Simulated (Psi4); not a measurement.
# BH3O (BH2(OH)) at TPSS/STO-3G (sweep point 1)

What is the vertical electron affinity of BH3O (BH2(OH)) at TPSS/STO-3G (sweep point 1)? Input form: a Python script.

The results are computed with Psi4 1.11.

### Step 1. The molecule

BH3O has 5 atoms, charge 0, and is taken as a singlet. As SMILES, `[H]B([H])O`. Geometry: relaxed at GFN2-xTB. This is one conformer, not always the lowest.

Bond lengths: B1–O4 1.325 Å, B1–H2 1.172 Å, B1–H3 1.182 Å, O4–H5 0.958 Å. Angles: B1–O4–H5 117.9°, H2–B1–O4 115.8°, H3–B1–O4 122.8°, H2–B1–H3 121.4°.

### Step 2. A single-point energy at TPSS/STO-3G (sweep point 1)

The input, job.py:

```python
import psi4

psi4.set_memory(1600000000)
psi4.set_num_threads(1)
psi4.set_output_file('output.dat', False)

geom = psi4.geometry("""
0 1
B      0.51205909     0.57160436    -0.20503528
H      2.65232510     0.73706878    -0.74759455
H     -0.81808134     2.36472768    -0.15250090
O     -0.30126014    -1.73609139     0.32973831
H     -2.04506161    -1.93730943     0.77539242
units bohr
symmetry c1
""")

options = {'basis': 'STO-3G', 'puream': True, 'scf_type': 'pk', 'dft_radial_points': 99, 'dft_spherical_points': 590}
psi4.set_options(options)

e = psi4.energy("tpss")
print('E =', round(e, 9))
```

Started as:

```bash
$ python job.py
```

output.dat, cut to the lines that bear on the results:

```text
[...]
  Running in c1 symmetry.
[...]
  Nuclear repulsion =   30.808510956533365
[...]
  Multiplicity = 1
[...]
  Nalpha       = 8
  Nbeta        = 8
[...]
    Number of basis functions: 13
[...]
   @RKS iter   1:  -100.55686026099218   -8.96705e-01   9.00497e-03 ADIIS/DIIS
[...]
   @RKS iter   7:  -100.56793684378130   -1.68212e-09   3.40739e-07 DIIS
[...]
    Orbital Energies [Eh]
    ---------------------
    Doubly Occupied:
       1A    -18.724288     2A     -6.389304     3A     -0.935881
       4A     -0.479962     5A     -0.350961     6A     -0.285969
       7A     -0.236240     8A     -0.182277
[...]
  @RKS Final Energy:  -100.56793684378130
   => Energetics <=
    Nuclear Repulsion Energy =             30.8085109565333646
    One-Electron Energy =                -198.0350415248017271
    Two-Electron Energy =                  80.5674626498579443
    DFT Exchange-Correlation Energy =     -13.9088689253708608
    Empirical Dispersion Energy =           0.0000000000000000
    VV10 Nonlocal Energy =                  0.0000000000000000
    Total Energy =                       -100.5679368437812968
[...]
 Multipole Moments:
 ------------------------------------------------------------------------------------
     Multipole            Electronic (a.u.)      Nuclear  (a.u.)        Total (a.u.)
 ------------------------------------------------------------------------------------
 L = 1.  Multiply by 2.5417464519 to convert [e a0] to [Debye]
 Dipole X            :         -0.3138819           -0.3836744           -0.6975563
 Dipole Y            :         -1.2401165            0.9515604           -0.2885562
 Dipole Z            :          0.2628790           -0.0525035            0.2103756
 Magnitude           :                                                    0.7836500
[...]
```

Standard output:

```text
E = -100.567936844
```

It took 7.8 s on 1 thread of Intel Xeon Platinum 8488C (Sapphire Rapids), shared host; peak memory 0.48 GiB.

### Step 3. The doublet anion

The input, bh3o.py:

```python
import psi4

psi4.set_memory(1600000000)
psi4.set_num_threads(1)
psi4.set_output_file('bh3o.out', False)

molecule = psi4.geometry("""
-1 2
B      0.51205909     0.57160436    -0.20503528
H      2.65232510     0.73706878    -0.74759455
H     -0.81808134     2.36472768    -0.15250090
O     -0.30126014    -1.73609139     0.32973831
H     -2.04506161    -1.93730943     0.77539242
units bohr
symmetry c1
""")

options = {'basis': 'STO-3G', 'reference': 'uks', 'puream': True, 'scf_type': 'pk', 'dft_radial_points': 99, 'dft_spherical_points': 590, 'maxiter': 150}
psi4.set_options(options)

energy_value, wavefunction = psi4.energy('TPSS', return_wfn=True)
print(f'total energy {energy_value:.8f} hartree = {energy_value * 27.211386:.5f} eV')
for k, v in sorted(psi4.core.scalar_variables().items()):
    print(f'{k:45s} {v:18.10f}')
```

Started as:

```bash
$ python bh3o.py
```

bh3o.out:

```text
[...]
  Running in c1 symmetry.
[...]
  Nuclear repulsion =   30.808510956533365
[...]
  Multiplicity = 2
[...]
  Nalpha       = 9
  Nbeta        = 8
[...]
    Number of basis functions: 13
[...]
   @UKS iter   1:  -100.27750431302334   -6.17349e-01   1.32932e-02 ADIIS/DIIS
[...]
   @UKS iter   8:  -100.30432011865169   -3.79828e-10   1.97506e-07 DIIS
[...]
   @S^2 Observed:                7.524091654E-01
[...]
    Orbital Energies [Eh]
    ---------------------
    Alpha Occupied:
       1A    -18.261240     2A     -5.856357     3A     -0.543256
       4A     -0.097248     5A      0.021838     6A      0.095846
       7A      0.150507     8A      0.191753     9A      0.451572
    Alpha Virtual:
      10A      0.618643    11A      0.830165    12A      0.924513
      13A      1.005214
    Beta Occupied:
       1A    -18.257939     2A     -5.841867     3A     -0.534910
[...]
  @UKS Final Energy:  -100.30432011865169
   => Energetics <=
    Nuclear Repulsion Energy =             30.8085109565333646
    One-Electron Energy =                -204.2610568393872086
    Two-Electron Energy =                  87.6001150612993627
    DFT Exchange-Correlation Energy =     -14.4518892970971962
    Empirical Dispersion Energy =           0.0000000000000000
    VV10 Nonlocal Energy =                  0.0000000000000000
    Total Energy =                       -100.3043201186516882
[...]
 Multipole Moments:
 ------------------------------------------------------------------------------------
     Multipole            Electronic (a.u.)      Nuclear  (a.u.)        Total (a.u.)
 ------------------------------------------------------------------------------------
 L = 1.  Multiply by 2.5417464519 to convert [e a0] to [Debye]
 Dipole X            :         -0.4548351           -0.3836744           -0.8385095
 Dipole Y            :         -2.0868385            0.9515604           -1.1352781
 Dipole Z            :          0.4200340           -0.0525035            0.3675306
 Magnitude           :                                                    1.4584352
[...]
```

On the terminal:

```text
total energy -100.30432012 hartree = -2729.41957 eV
CURRENT ENERGY                                   -100.3043201187
CURRENT REFERENCE ENERGY                         -100.3043201187
DD SOLVATION ENERGY                                 0.0000000000
DFT FUNCTIONAL TOTAL ENERGY                      -100.3043201187
DFT TOTAL ENERGY                                 -100.3043201187
DFT VV10 ENERGY                                     0.0000000000
DFT XC ENERGY                                     -14.4518892971
GRID ELECTRONS ALPHA                                8.9999999951
GRID ELECTRONS BETA                                 7.9999999876
GRID ELECTRONS TOTAL                               16.9999999827
NUCLEAR REPULSION ENERGY                           30.8085109565
ONE-ELECTRON ENERGY                              -204.2610568394
PCM POLARIZATION ENERGY                             0.0000000000
PE ENERGY                                           0.0000000000
SCF ITERATION ENERGY                             -100.3043201187
SCF ITERATIONS                                      8.0000000000
SCF TOTAL ENERGY                                 -100.3043201187
TWO-ELECTRON ENERGY                                87.6001150613
XC GRID RADIAL POINTS                              99.0000000000
XC GRID SPHERICAL POINTS                          590.0000000000
XC GRID TOTAL POINTS                           277053.0000000000
```

Run time: 11 s. Hardware: 1 thread of Intel Xeon Platinum 8488C (Sapphire Rapids), shared host; peak memory 0.48 GiB.

### Step 4. What came out

Level: TPSS/STO-3G (sweep point 1).

| quantity | value |
| --- | --- |
| singlet BH3O: total energy | -100.56794 Eh |
| singlet BH3O: dipole moment | 1.99 D |
| singlet BH3O: HOMO energy | -4.96 eV |
| singlet BH3O: LUMO energy | 2.34 eV |
| singlet BH3O: HOMO–LUMO gap | 7.30 eV |
| doublet anion: total energy | -100.30432 Eh |
| doublet anion: HOMO energy (highest over α and β) | 12.29 eV |
| doublet anion: LUMO energy (lowest over α and β) | 15.26 eV |
| doublet anion: ⟨S²⟩ | 0.752 |
| vertical electron affinity (to the doublet anion) | -7.173 eV |

What this shows: The anion lies 7.17 eV (692 kJ/mol) above the neutral: the electron isn't bound at this level, and such a value depends on the basis. Without diffuse functions anions come out too high. In a minimal basis such a difference can be off by several eV, whatever the method. 
